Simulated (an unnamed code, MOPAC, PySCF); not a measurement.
Dimer: HCl (SMILES Cl) (first 2 atoms) with HCl (SMILES Cl); geometry from B3LYP-D3(BJ)/def2-TZVP, rigid monomers moved along the line of their centres of mass till Cl1···H4 is 2.24 Å.
(charge 0, multiplicity 1):
```tsv
atom	x (Å)	y (Å)	z (Å)
Cl	0.1615	0.4701	0.0703
H	-0.6097	-0.4458	-0.3928
Cl	-0.6369	-0.8900	3.1936
H	-0.2174	-0.2446	2.1607
```

Counterpoise-corrected where a basis set is named; no monomer relaxation. Rows marked so take none.

Cores are frozen in the correlated methods. CBS(a, b) extrapolates the correlation energy as X⁻³ and adds the Hartree–Fock energy of set b. Rows in 6-31G* carry no dispersion term and start afresh at each structure (6-31G* with six Cartesian d functions). MP2/6-31G* freezes PySCF's default core. The state reached by PM6 isn't checked.

Run with the unnamed code (Gaussian orbitals); MOPAC for PM6 (differences of heats of formation); PySCF for 6-31G* rows, the dispersion terms. Each number belongs to the level named beside it.

```csv
level,interaction energy (kcal/mol)
PM6,0.42
BP86/6-31G* (no counterpoise),-0.96
r2SCAN-D3(BJ)/def2-TZVPPD,-1.80
B3LYP/6-31G* (no counterpoise),-0.75
PBE0/def2-TZVPPD,-1.26
MP2/6-31G*,0.87
MP2/aug-cc-pV(T+d)Z,-1.44
MP2/aug-cc-pV(Q+d)Z,?
"MP2/CBS(aug-cc-pV(T+d)Z, aug-cc-pV(Q+d)Z) + ΔCCSD(T)/aug-cc-pV(T+d)Z",?
```

### Question
What belongs in the gaps?

### Answer

- MP2/aug-cc-pV(Q+d)Z, interaction energy (kcal/mol): -1.65
- MP2/CBS(aug-cc-pV(T+d)Z, aug-cc-pV(Q+d)Z) + ΔCCSD(T)/aug-cc-pV(T+d)Z, interaction energy (kcal/mol): -1.31

The unnamed code is an electronic-structure program.
